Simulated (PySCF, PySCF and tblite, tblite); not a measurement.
**C4H9NO: a path driven as ring inversion, and NMR exchange**

How fast is ring inversion in C4H9NO (`C1CNCOC1`), and when do the exchanging lines merge?

Programs: PySCF 2.14.0 with density-fitted response routines of our own, and tblite 0.8.0. All values are computed, except where a source is named. Atoms count from 0 throughout.

## (1) The molecule as given

15 atoms, charge 0, multiplicity 1; geometry from: force field or distance geometry start.

Bonds of the start (Å): C0–C1 1.52, C0–C5 1.51, C0–H6 1.10, C0–H7 1.10, C1–H8 1.11, C1–H9 1.09, C1–N2 1.47, C3–H11 1.09, C3–H12 1.11, C3–O4 1.42, C5–H13 1.10, C5–H14 1.09, N2–C3 1.44, N2–H10 1.03, O4–C5 1.42.

## (2) GFN2-xTB relaxation, start minimum

Job settings and geometry (Å):

```
{"job": {"xc": "GFN2-xTB", "basis": "xTB", "kind": "relax"}, "charge": 0, "multiplicity": 1}
C     -1.245600     0.072700     0.040600
C     -0.275900     1.232600     0.196300
N      0.949800     0.999100    -0.577300
C      1.524900    -0.273100    -0.235500
O      0.619300    -1.342700    -0.491500
C     -0.553900    -1.244100     0.309300
H     -1.634400     0.080500    -0.991300
H     -2.103900     0.203400     0.717300
H     -0.002500     1.352700     1.264300
H     -0.744900     2.162800    -0.111400
H      0.682000     0.936600    -1.567400
H      2.415300    -0.448500    -0.836000
H      1.842400    -0.308200     0.831600
H     -0.267500    -1.342700     1.365500
H     -1.209500    -2.073200     0.063400
```

On the command line:

```sh
$ OMP_NUM_THREADS=1 python ens_run.py task.json out
```

The driver reads the study from task.json and runs its stages one after another.

What it wrote:

```text
step      E/eV     max force
  0    -548.01428    1.072
  1    -548.04446    0.341
  2    -548.05498    0.271
  3    -548.07350    0.309
  4    -548.07939    0.212
  5    -548.08335    0.185
  6    -548.08561    0.150
  7    -548.08767    0.115
  8    -548.08897    0.077
  9    -548.08980    0.065
 10    -548.09044    0.059
 11    -548.09109    0.064
 12    -548.09167    0.052
 13    -548.09205    0.040
 14    -548.09227    0.034
 15    -548.09244    0.036
 16    -548.09261    0.034
 17    -548.09277    0.035
 18    -548.09289    0.029
 19    -548.09298    0.021
 20    -548.09303    0.017
 21    -548.09308    0.019
 22    -548.09315    0.021
 23    -548.09323    0.030
 24    -548.09335    0.034
 25    -548.09346    0.025
 26    -548.09354    0.024
 27    -548.09360    0.021
 28    -548.09365    0.019
 29    -548.09370    0.017
 30    -548.09374    0.019
 31    -548.09377    0.015
 32    -548.09378    0.012
 33    -548.09379    0.009
 34    -548.09380    0.006
 35    -548.09381    0.005
 36    -548.09381    0.005
 37    -548.09381    0.005
 38    -548.09381    0.004
 39    -548.09382    0.004
 40    -548.09382    0.004
 41    -548.09382    0.004
 42    -548.09382    0.004
 43    -548.09383    0.004
 44    -548.09383    0.004
 45    -548.09383    0.002
```

Gain 0.080 eV; displacement 0.05 Å root mean square.

## (3) Relaxed scan, ring torsion 0 driven

Job settings and geometry (Å):

```
{"job": {"xc": "GFN2-xTB", "basis": "xTB", "coordinate": [["t", [5, 0, 1, 2], 1.0]], "kind": "drive"}, "charge": 0, "multiplicity": 1}
C     -1.272737     0.072505     0.026904
C     -0.274069     1.223259     0.204668
N      0.944711     0.996481    -0.558774
C      1.503008    -0.291872    -0.246721
O      0.618829    -1.372728    -0.465281
C     -0.545981    -1.242815     0.322437
H     -1.632561     0.058086    -1.004436
H     -2.125171     0.187949     0.695928
H      0.013646     1.302709     1.258274
H     -0.709319     2.174565    -0.107272
H      0.734379     1.041048    -1.552020
H      2.372468    -0.480092    -0.879656
H      1.813355    -0.273826     0.811358
H     -0.275142    -1.280806     1.390032
H     -1.169828    -2.106474     0.082646
```

What it wrote:

```text
point  coordinate     E/eV
  0     38.100     -548.03491
  1     23.500     -547.90421
  2      8.500     -547.76692
  3     -6.900     -547.67607
  4    -22.300     -547.85491
  5    -36.700     -547.83929
  6    -51.800     -547.80161
```

The highest point is number 3, 8.3 kcal/mol above the first.

## (4) Relaxed scan, ring torsion 2 driven

Job settings and geometry (Å):

```
{"job": {"xc": "GFN2-xTB", "basis": "xTB", "coordinate": [["t", [1, 2, 3, 4], 1.0]], "kind": "drive"}, "charge": 0, "multiplicity": 1}
C     -1.100658     0.043425     0.543472
C     -0.377761     1.238140    -0.111105
N      0.909872     0.853774    -0.684657
C      1.524631    -0.186155     0.080813
O      0.804827    -1.418104     0.089391
C     -0.588908    -1.249371    -0.090331
H     -2.179276     0.115954     0.408899
H     -0.889771     0.012576     1.613416
H     -0.185276     2.014411     0.637346
H     -0.987554     1.675847    -0.902662
H      0.797833     0.545487    -1.644896
H      2.512864    -0.418452    -0.326956
H      1.641778     0.178333     1.112968
H     -1.057673    -2.125797     0.364058
H     -0.830509    -1.251392    -1.166340
```

What it wrote:

```text
point  coordinate     E/eV
  0     51.500     -547.81433
  1     37.200     -547.83836
  2     24.100     -547.82987
  3     10.700     -547.79855
  4     -2.800     -547.76640
  5    -16.400     -547.74829
  6    -29.800     -547.73240
  7    -43.100     -547.69911
  8    -57.200     -547.71376
```

The highest point is number 7, 2.7 kcal/mol above the first.

## (5) Relaxed scan, ring torsion 5 driven

Job settings and geometry (Å):

```
{"job": {"xc": "GFN2-xTB", "basis": "xTB", "coordinate": [["t", [4, 5, 0, 1], 1.0]], "kind": "drive"}, "charge": 0, "multiplicity": 1}
C     -1.247792    -0.188613    -0.024483
C     -0.501110     1.151708     0.073277
N      0.912069     0.876983     0.292733
C      1.390533    -0.174140    -0.565348
O      0.842031    -1.416232    -0.184091
C     -0.356641    -1.283644     0.556948
H     -1.459947    -0.430906    -1.067325
H     -2.191927    -0.149334     0.516770
H     -0.854345     1.732101     0.929697
H     -0.675936     1.744043    -0.840689
H      1.470679     1.714991     0.193298
H      1.145901     0.008827    -1.637455
H      2.478531    -0.260469    -0.468948
H     -0.123546    -1.046723     1.604068
H     -0.839862    -2.261627     0.507498
```

What it wrote:

```text
point  coordinate     E/eV
  0    -48.400     -547.69585
  1    -33.900     -547.60829
  2    -19.000     -547.54158
  3     -3.700     -547.54585
  4     11.500     -547.62127
  5     26.300     -547.74943
  6     40.700     -547.87434
  7     54.300     -547.93537
```

The highest point is number 2, 3.6 kcal/mol above the first.

## (6) Nudged elastic band, leg 1

Job settings and geometry (Å):

```
{"job": {"xc": "GFN2-xTB", "basis": "xTB", "kind": "neb"}, "charge": 0, "multiplicity": 1}
C     -1.272737     0.072505     0.026904
C     -0.274069     1.223259     0.204668
N      0.944711     0.996481    -0.558774
C      1.503008    -0.291872    -0.246721
O      0.618829    -1.372728    -0.465281
C     -0.545981    -1.242815     0.322437
H     -1.632561     0.058086    -1.004436
H     -2.125171     0.187949     0.695928
H      0.013646     1.302709     1.258274
H     -0.709319     2.174565    -0.107272
H      0.734379     1.041048    -1.552020
H      2.372468    -0.480092    -0.879656
H      1.813355    -0.273826     0.811358
H     -0.275142    -1.280806     1.390032
H     -1.169828    -2.106474     0.082646
```

What it wrote:

```text
image   E - E0 / eV
  0       0.0000
  1       0.0976
  2       0.2838
  3       0.4107
  4       0.3914
  5       0.3093
  6       0.2385
```

The highest point is number 3, 9.5 kcal/mol above the first.

## (7) Saddle search, leg 1

Job settings and geometry (Å):

```
{"job": {"xc": "GFN2-xTB", "basis": "xTB", "kind": "saddle"}, "charge": 0, "multiplicity": 1}
C     -1.192951     0.065045     0.352351
C     -0.322254     1.289105    -0.038613
N      1.045909     1.012980    -0.479142
C      1.501842    -0.291289    -0.094017
O      0.664186    -1.309548    -0.596446
C     -0.566619    -1.325821     0.089722
H     -2.141321     0.130566    -0.180161
H     -1.419791     0.131931     1.416666
H     -0.248665     1.953015     0.831012
H     -0.822653     1.848679    -0.830665
H      1.107953     1.085920    -1.487965
H      2.493785    -0.468742    -0.515971
H      1.552092    -0.344086     1.003920
H     -0.420106    -1.839639     1.053050
H     -1.231408    -1.938114    -0.523741
```

What it wrote:

```text
step      E/eV     max force
  0    -547.68308   0.0617
  1    -547.67930   0.0944
  2    -547.68115   0.2184
  3    -547.68055   0.0378
  4    -547.68377   0.0655
  5    -547.68705   0.0844
  6    -547.69041   0.0359
  7    -547.69378   0.1081
  8    -547.69206   0.0150
  9    -547.69412   0.0330
 10    -547.69592   0.0385
 11    -547.69735   0.0193
 12    -547.69832   0.0625
 13    -547.69794   0.0077
 14    -547.69848   0.0203
 15    -547.69872   0.0244
 16    -547.69876   0.0014
lowest wavenumbers (cm-1): -214.0 78.6 352.3 463.1 496.4 699.8
```

Point group C1; 1 imaginary mode, 214i cm⁻¹, carried by C5, C0, H14, H13. Steps downhill from it reached both ends.

## (8) Nudged elastic band, leg 3

Job settings and geometry (Å):

```
{"job": {"xc": "GFN2-xTB", "basis": "xTB", "kind": "neb"}, "charge": 0, "multiplicity": 1}
C     -1.298240     0.048762     0.276177
C     -0.333474     1.239820     0.103887
N      0.810186     0.882807    -0.718203
C      1.581756    -0.149968    -0.078111
O      0.817193    -1.096914     0.658461
C     -0.484276    -1.252043     0.142590
H     -2.077526     0.064493    -0.487330
H     -1.774197     0.097117     1.254899
H      0.060837     1.545877     1.076039
H     -0.837786     2.094147    -0.350438
H      0.481546     0.576503    -1.629170
H      2.186627    -0.667240    -0.838020
H      2.253210     0.310901     0.657608
H     -0.936014    -2.062941     0.716010
H     -0.435748    -1.563865    -0.913372
```

What it wrote:

```text
image   E - E0 / eV
  0       0.0000
  1       0.0293
  2       0.0773
  3       0.1055
  4       0.1656
  5       0.1400
  6       0.0967
```

The highest point is number 4, 3.8 kcal/mol above the first.

## (9) Saddle search, leg 3

Job settings and geometry (Å):

```
{"job": {"xc": "GFN2-xTB", "basis": "xTB", "kind": "saddle"}, "charge": 0, "multiplicity": 1}
C     -1.170148    -0.130407    -0.067631
C     -0.452784     1.184203     0.244661
N      0.975764     1.113058    -0.063863
C      1.424430    -0.210948    -0.444608
O      1.001138    -1.163702     0.477119
C     -0.412765    -1.294922     0.570343
H     -1.232276    -0.269040    -1.149212
H     -2.186375    -0.100537     0.325791
H     -0.548929     1.396253     1.317305
H     -0.926690     2.003246    -0.304246
H      1.253542     1.788767    -0.763011
H      1.106490    -0.498210    -1.473780
H      2.518853    -0.222541    -0.407663
H     -0.638134    -1.352503     1.640279
H     -0.712115    -2.242717     0.098516
```

What it wrote:

```text
step      E/eV     max force
  0    -547.67368   0.0310
  1    -547.67076   0.1156
  2    -547.67347   0.0328
  3    -547.67264   0.0313
  4    -547.67044   0.0728
  5    -547.67164   0.0233
  6    -547.67065   0.0110
  7    -547.66981   0.0360
  8    -547.67024   0.0064
  9    -547.66987   0.0112
 10    -547.66973   0.0137
 11    -547.66973   0.0000
lowest wavenumbers (cm-1): -110.9 231.4 324.6 459.9 482.8 585.5
```

Point group C1; 1 imaginary mode, 111i cm⁻¹, carried by O4, N2, C1, C5. Steps downhill from it reached both ends.

## (10) Nudged elastic band, leg 4

Job settings and geometry (Å):

```
{"job": {"xc": "GFN2-xTB", "basis": "xTB", "kind": "neb"}, "charge": 0, "multiplicity": 1}
C     -1.247792    -0.188613    -0.024483
C     -0.501110     1.151708     0.073277
N      0.912069     0.876983     0.292733
C      1.390533    -0.174140    -0.565348
O      0.842031    -1.416232    -0.184091
C     -0.356641    -1.283644     0.556948
H     -1.459947    -0.430906    -1.067325
H     -2.191927    -0.149334     0.516770
H     -0.854345     1.732101     0.929697
H     -0.675936     1.744043    -0.840689
H      1.470679     1.714991     0.193298
H      1.145901     0.008827    -1.637455
H      2.478531    -0.260469    -0.468948
H     -0.123546    -1.046723     1.604068
H     -0.839862    -2.261627     0.507498
```

What it wrote:

```text
image   E - E0 / eV
  0       0.0000
  1       0.1009
  2       0.2066
  3       0.1939
  4       0.0534
  5      -0.1225
  6      -0.1935
```

The highest point is number 2, 4.8 kcal/mol above the first.

## (11) Saddle search, leg 4

Job settings and geometry (Å):

```
{"job": {"xc": "GFN2-xTB", "basis": "xTB", "kind": "saddle"}, "charge": 0, "multiplicity": 1}
C     -1.230682    -0.144277     0.147195
C     -0.467931     1.188732    -0.013274
N      0.945062     1.012488     0.256745
C      1.440060    -0.145310    -0.441883
O      1.031310    -1.295166     0.231536
C     -0.367010    -1.381990     0.474586
H     -1.782122    -0.335776    -0.775299
H     -1.966952    -0.041057     0.943060
H     -0.850979     1.938725     0.682702
H     -0.636870     1.564616    -1.038883
H      1.468147     1.850370     0.033526
H      1.094945    -0.178461    -1.502462
H      2.532158    -0.162299    -0.420595
H     -0.467180    -1.638317     1.535285
H     -0.741957    -2.232279    -0.112238
```

What it wrote:

```text
step      E/eV     max force
  0    -547.53593   0.0646
  1    -547.53330   0.0876
  2    -547.53482   0.1418
  3    -547.53693   0.0396
  4    -547.53728   0.1293
  5    -547.53766   0.0333
  6    -547.53820   0.0243
  7    -547.53834   0.0254
  8    -547.53840   0.0057
  9    -547.53841   0.0028
lowest wavenumbers (cm-1): -230.5 45.3 350.8 455.5 487.9 667.2
```

Point group C1; 1 imaginary mode, 230i cm⁻¹, carried by C5, O4, H13, H14. It was not shown to link both ends.

## (12) Saddle search, leg 4

Job settings and geometry (Å):

```
{"job": {"xc": "GFN2-xTB", "basis": "xTB", "kind": "saddle"}, "charge": 0, "multiplicity": 1}
C     -1.231498    -0.142601     0.140406
C     -0.464474     1.189141    -0.012508
N      0.947500     1.005237     0.262069
C      1.437255    -0.149338    -0.446663
O      1.023343    -1.303447     0.216355
C     -0.372285    -1.379490     0.477065
H     -1.756273    -0.338975    -0.796737
H     -1.987718    -0.045279     0.917878
H     -0.848173     1.928664     0.694272
H     -0.628869     1.579483    -1.033587
H      1.474271     1.840693     0.038413
H      1.092232    -0.167298    -1.507909
H      2.529464    -0.172514    -0.427187
H     -0.451199    -1.596281     1.549247
H     -0.763576    -2.247996    -0.071114
```

What it wrote:

```text
step      E/eV     max force
  0    -547.54158   0.2369
  1    -547.53612   0.0896
  2    -547.53378   0.1867
  3    -547.53528   0.0390
  4    -547.53550   0.0532
  5    -547.53688   0.0560
  6    -547.53788   0.0304
  7    -547.53820   0.0372
  8    -547.53835   0.0138
  9    -547.53840   0.0073
 10    -547.53841   0.0070
 11    -547.53842   0.0000
lowest wavenumbers (cm-1): -230.8 42.0 350.9 455.5 487.7 667.3
```

Point group C1; 1 imaginary mode, 231i cm⁻¹, carried by C5, O4, H13, H14. It was not shown to link both ends.

## (13) Shieldings, start: PBE0/pcSseg-1

Job settings and geometry (Å):

```
{"job": {"kind": "nmr", "xc": "PBE0", "basis": "pcSseg-1", "pop": false}, "charge": 0, "multiplicity": 1}
C     -1.272737     0.072505     0.026904
C     -0.274069     1.223259     0.204668
N      0.944711     0.996481    -0.558774
C      1.503008    -0.291872    -0.246721
O      0.618829    -1.372728    -0.465281
C     -0.545981    -1.242815     0.322437
H     -1.632561     0.058086    -1.004436
H     -2.125171     0.187949     0.695928
H      0.013646     1.302709     1.258274
H     -0.709319     2.174565    -0.107272
H      0.734379     1.041048    -1.552020
H      2.372468    -0.480092    -0.879656
H      1.813355    -0.273826     0.811358
H     -0.275142    -1.280806     1.390032
H     -1.169828    -2.106474     0.082646
```

What it wrote:

```text
coarse grid: 12072 points
cycle   1  E = -287.3264607002  dE =  7.948e-01  |g| = 5.779e-01  |ddm| = 3.295e+00
cycle   2  E = -287.2785551193  dE =  4.791e-02  |g| = 7.899e-01  |ddm| = 1.125e+00
cycle   3  E = -287.3904649767  dE = -1.119e-01  |g| = 9.184e-02  |ddm| = 7.132e-01
cycle   4  E = -287.3918155824  dE = -1.351e-03  |g| = 3.578e-02  |ddm| = 8.835e-02
cycle   5  E = -287.3920707004  dE = -2.551e-04  |g| = 8.489e-03  |ddm| = 3.194e-02
cycle   6  E = -287.3920839608  dE = -1.326e-05  |g| = 2.155e-03  |ddm| = 7.680e-03
cycle   7  E = -287.3920849646  dE = -1.004e-06  |g| = 3.729e-04  |ddm| = 1.877e-03
final grid: 115384 points
cycle   8  E = -287.4378791834  dE = -3.767e-05  |g| = 1.213e-02  |ddm| = 3.323e-02
cycle   9  E = -287.4378487785  dE =  3.040e-05  |g| = 1.782e-02  |ddm| = 1.950e-02
cycle  10  E = -287.4379080142  dE = -5.924e-05  |g| = 1.437e-03  |ddm| = 1.210e-02
cycle  11  E = -287.4379084481  dE = -4.340e-07  |g| = 2.728e-04  |ddm| = 1.421e-03
cycle  12  E = -287.4379084630  dE = -1.486e-08  |g| = 5.108e-05  |ddm| = 2.690e-04
cycle  13  E = -287.4379084634  dE = -4.638e-10  |g| = 2.172e-05  |ddm| = 6.408e-05
converged SCF energy = -287.4379084634

GIAO shielding tensors (ppm)
atom      isotropic    diamagn.    paramagn.     s11        s22        s33       span
  0 C      154.537     249.740     -95.203    142.942    152.214    168.453     25.511
  1 C      137.941     245.052    -107.111    125.914    133.121    154.787     28.873
  2 N      197.597     321.541    -123.943    166.622    185.425    240.745     74.124
  3 C      102.402     243.138    -140.736     76.567     97.969    132.670     56.103
  4 O      262.125     397.281    -135.156    182.199    272.935    331.240    149.041
  5 C      115.605     244.481    -128.876     92.867    101.132    152.816     59.949
  6 H       30.082      31.152      -1.069     27.085     28.345     34.816      7.731
  7 H       30.719      30.498       0.220     27.359     27.751     37.047      9.688
  8 H       28.846      30.242      -1.396     24.857     27.944     33.737      8.880
  9 H       28.530      29.490      -0.960     23.876     27.174     34.540     10.664
 10 H       30.761      33.107      -2.346     24.750     29.177     38.355     13.605
 11 H       27.093      28.281      -1.188     22.251     26.485     32.542     10.291
 12 H       27.416      29.400      -1.983     22.461     27.559     32.229      9.768
 13 H       27.960      30.017      -2.057     23.538     27.653     32.688      9.150
 14 H       27.458      28.984      -1.526     23.126     26.562     32.686      9.559
```

Run time: 12 s. Hardware: 1 thread of Intel Xeon Platinum 8488C, shared host; peak memory 0.72 GiB.

Key values: HOMO -6.63 eV, LUMO 1.52 eV; dipole 1.38 D.

## (14) Shieldings, saddle of leg 4: PBE0/pcSseg-1

Job settings and geometry (Å):

```
{"job": {"kind": "nmr", "xc": "PBE0", "basis": "pcSseg-1", "pop": false}, "charge": 0, "multiplicity": 1}
C     -1.262516    -0.129768     0.237346
C     -0.478748     1.147761    -0.102508
N      0.899170     0.986928     0.313218
C      1.474145    -0.110287    -0.420776
O      0.984168    -1.332138     0.042131
C     -0.390493    -1.394146     0.404276
H     -2.004728    -0.300614    -0.543284
H     -1.800534     0.022757     1.172654
H     -0.910038     2.003593     0.419853
H     -0.544055     1.340594    -1.190397
H      1.428479     1.837912     0.165710
H      1.277464    -0.014198    -1.517483
H      2.555708    -0.149001    -0.259899
H     -0.402204    -1.694013     1.458884
H     -0.825818    -2.215381    -0.179725
```

What it wrote:

```text
coarse grid: 12072 points
cycle   1  E = -287.3016450039  dE =  7.954e-01  |g| = 5.911e-01  |ddm| = 3.323e+00
cycle   2  E = -287.2483231068  dE =  5.332e-02  |g| = 8.154e-01  |ddm| = 1.118e+00
cycle   3  E = -287.3689977774  dE = -1.207e-01  |g| = 7.263e-02  |ddm| = 6.874e-01
cycle   4  E = -287.3697535250  dE = -7.557e-04  |g| = 3.293e-02  |ddm| = 6.486e-02
cycle   5  E = -287.3699793503  dE = -2.258e-04  |g| = 7.933e-03  |ddm| = 3.007e-02
cycle   6  E = -287.3699911196  dE = -1.177e-05  |g| = 2.021e-03  |ddm| = 7.137e-03
cycle   7  E = -287.3699919657  dE = -8.461e-07  |g| = 3.791e-04  |ddm| = 1.679e-03
final grid: 115384 points
cycle   8  E = -287.4152943096  dE = -2.688e-05  |g| = 1.138e-02  |ddm| = 2.400e-02
cycle   9  E = -287.4152693248  dE =  2.498e-05  |g| = 1.632e-02  |ddm| = 1.768e-02
cycle  10  E = -287.4153200040  dE = -5.068e-05  |g| = 1.145e-03  |ddm| = 1.048e-02
cycle  11  E = -287.4153202788  dE = -2.748e-07  |g| = 2.197e-04  |ddm| = 1.092e-03
cycle  12  E = -287.4153202882  dE = -9.400e-09  |g| = 3.506e-05  |ddm| = 1.946e-04
cycle  13  E = -287.4153202884  dE = -2.248e-10  |g| = 1.348e-05  |ddm| = 3.784e-05
converged SCF energy = -287.4153202884

GIAO shielding tensors (ppm)
atom      isotropic    diamagn.    paramagn.     s11        s22        s33       span
  0 C      164.792     248.003     -83.211    148.969    171.009    174.398     25.429
  1 C      140.399     244.877    -104.477    115.967    138.500    166.731     50.764
  2 N      209.735     319.573    -109.838    175.548    201.522    252.134     76.586
  3 C      103.608     241.877    -138.269     83.483    104.693    122.650     39.167
  4 O      305.948     393.922     -87.974    225.579    320.673    371.593    146.014
  5 C      127.579     238.878    -111.298    105.759    107.026    169.952     64.193
  6 H       30.065      30.108      -0.043     25.905     28.122     36.169     10.264
  7 H       29.629      29.891      -0.262     25.006     28.189     35.691     10.685
  8 H       28.440      29.369      -0.929     24.647     26.608     34.065      9.418
  9 H       28.770      30.063      -1.293     23.294     28.451     34.565     11.271
 10 H       31.036      31.506      -0.470     23.006     28.377     41.724     18.718
 11 H       27.162      29.378      -2.215     22.210     27.022     32.254     10.044
 12 H       26.913      28.152      -1.239     22.845     25.932     31.962      9.117
 13 H       27.444      28.353      -0.909     22.561     27.055     32.717     10.157
 14 H       27.696      28.085      -0.389     22.662     27.322     33.103     10.440
```

Run time: 12 s. Hardware: 1 thread of Intel Xeon Platinum 8488C, shared host; peak memory 0.8 GiB.

In short: HOMO -6.60 eV, LUMO 1.19 eV; dipole 2.16 D.

[end of part 1 of 2]
